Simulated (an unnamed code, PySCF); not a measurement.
System: BO, net charge 0, doublet state. SMILES: [B]=O
Coordinates optimised at B3LYP-D3(BJ)/def2-TZVP (unnamed code):
```
B
O 1 1.2021
```
Charge 0, spin multiplicity 2.


Property: enthalpy of formation at 298 K (from the atomisation energy, B3LYP-D3(BJ)/def2-TZVP harmonic zero-point and thermal terms from PySCF, and the atoms' enthalpies of formation in the G2/97 table, which holds older values for B and Si; no spin-orbit terms, and no core term in the frozen-core levels), in kcal/mol. Correlated levels leave the core frozen unless marked. UHF or UKS for open shells. Spin-orbit coupling is left out. No relativistic terms. The coupled-cluster limit lacks core correlation, which all-electron functionals hold. CBS marks a two-point X^-3 extrapolation of the correlation energy; Hartree-Fock from the larger set (for Q and 5 zeta extrapolated as (X+1)exp(-9√X)). The bracket is a focal-point correction in the basis named.

```json
[
 {"level": "HF/def2-TZVPP", "program": "unnamed code", "enthalpy of formation at 298 K (kcal/mol)": "65.1", "minus last row": "60.3"},
 {"level": "HF/def2-TZVPPD", "program": "unnamed code", "enthalpy of formation at 298 K (kcal/mol)": "65.2", "minus last row": "60.4"},
 {"level": "HF/def2-QZVPPD", "program": "unnamed code", "enthalpy of formation at 298 K (kcal/mol)": "64.4", "minus last row": "59.6"},
 {"level": "HF/cc-pV5Z", "program": "unnamed code", "enthalpy of formation at 298 K (kcal/mol)": "64.3", "minus last row": "59.5"},
 {"level": "HF/CBS(cc-pVQZ,cc-pV5Z)", "program": "unnamed code", "enthalpy of formation at 298 K (kcal/mol)": "64.3", "minus last row": "59.5"},
 {"level": "PBE0-D4/def2-TZVP", "program": "unnamed code + dftd4", "enthalpy of formation at 298 K (kcal/mol)": "3.5", "minus last row": "-1.3"},
 {"level": "PBE0/def2-TZVP", "program": "unnamed code", "enthalpy of formation at 298 K (kcal/mol)": "3.7", "minus last row": "-1.1"},
 {"level": "BHLYP-D3(BJ)/def2-TZVPD", "program": "unnamed code + dftd3", "enthalpy of formation at 298 K (kcal/mol)": "19.1", "minus last row": "14.3"},
 {"level": "LC-wPBE-D4/def2-TZVPD", "program": "unnamed code + dftd4", "enthalpy of formation at 298 K (kcal/mol)": "1.6", "minus last row": "-3.2"},
 {"level": "B2GP-PLYP/def2-TZVPD", "program": "unnamed code", "enthalpy of formation at 298 K (kcal/mol)": "4.2", "minus last row": "-0.6"},
 {"level": "PBE-QIDH/def2-TZVPD", "program": "unnamed code", "enthalpy of formation at 298 K (kcal/mol)": "5.4", "minus last row": "0.6"},
 {"level": "RPA@PBE/cc-pVTZ", "program": "unnamed code", "enthalpy of formation at 298 K (kcal/mol)": "25.1", "minus last row": "20.3"},
 {"level": "SCS-MP2/6-31G", "program": "unnamed code", "enthalpy of formation at 298 K (kcal/mol)": "33.1", "minus last row": "28.3"},
 {"level": "SCS-MP2/cc-pwCVTZ", "program": "unnamed code", "enthalpy of formation at 298 K (kcal/mol)": "3.9", "minus last row": "-0.9"},
 {"level": "CCSD/def2-TZVPPD", "program": "unnamed code", "enthalpy of formation at 298 K (kcal/mol)": "18.1", "minus last row": "13.3"},
 {"level": "CCSD/aug-cc-pVQZ", "program": "unnamed code", "enthalpy of formation at 298 K (kcal/mol)": "13.8", "minus last row": "9.0"},
 {"level": "CCSD(T)/def2-TZVPP", "program": "unnamed code", "enthalpy of formation at 298 K (kcal/mol)": "11.7", "minus last row": "6.9"},
 {"level": "CCSD(T)/cc-pVQZ", "program": "unnamed code", "enthalpy of formation at 298 K (kcal/mol)": "7.4", "minus last row": "2.6"},
 {"level": "CCSD(T)/def2-QZVPPD", "program": "unnamed code", "enthalpy of formation at 298 K (kcal/mol)": "7.7", "minus last row": "2.9"},
 {"level": "RI-MP2/CBS(def2-TZVPPD,def2-QZVPPD)+[CCSD(T)-MP2]/def2-TZVPPD", "program": "unnamed code", "enthalpy of formation at 298 K (kcal/mol)": "6.0", "minus last row": "1.2"},
 {"level": "CCSD(T)/CBS(cc-pVQZ,cc-pV5Z)", "program": "unnamed code", "enthalpy of formation at 298 K (kcal/mol)": "4.8", "minus last row": "0.0"}
]
```
